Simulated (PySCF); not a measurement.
Stepwise substitution at one centre (Si Cl-C2H5). All species are isolated molecules in the gas phase. One relaxed conformer stands for each flexible species; it need not be the lowest. Strings in code marks are SMILES.

The HOMO–LUMO gap from two functionals at the same geometries (B3LYP-D3(BJ)/def2-SVP), both in PySCF: PBE-D3(BJ)/def2-TZVP and B3LYP-D3(BJ)/def2-TZVP. B3LYP has the VWN-RPA correlation part, as in Gaussian. 

```
species                                                                                           PBE-D3(BJ)/def2-TZVP (eV)  B3LYP-D3(BJ)/def2-TZVP (eV)
------------------------------------------------------------------------------------------------  -------------------------  ---------------------------
0 of 4 Cl replaced by C2H5 (`Cl[Si](Cl)(Cl)Cl`)                                                                        6.17                         8.05
1 of 4 Cl replaced by C2H5                                                                                             6.60                         8.45
2 of 4 Cl replaced by C2H5 (`CC[Si](Cl)(Cl)CC` (C–C–Si–Cl torsion -179°, Cl–Si–C–C torsion 63°))                       6.64                         8.39
3 of 4 Cl replaced by C2H5 (`CC[Si](Cl)(CC)CC`)                                                                        6.60                         8.18
4 of 4 Cl replaced by C2H5                                                                                             6.52                         8.08
```

Over these rows, drawn at random from the members with no instability flagged (it was tested for open shells, ions and some series alone), PBE minus B3LYP-D3(BJ): mean -1.72 eV, from -1.87 eV to -1.56 eV.
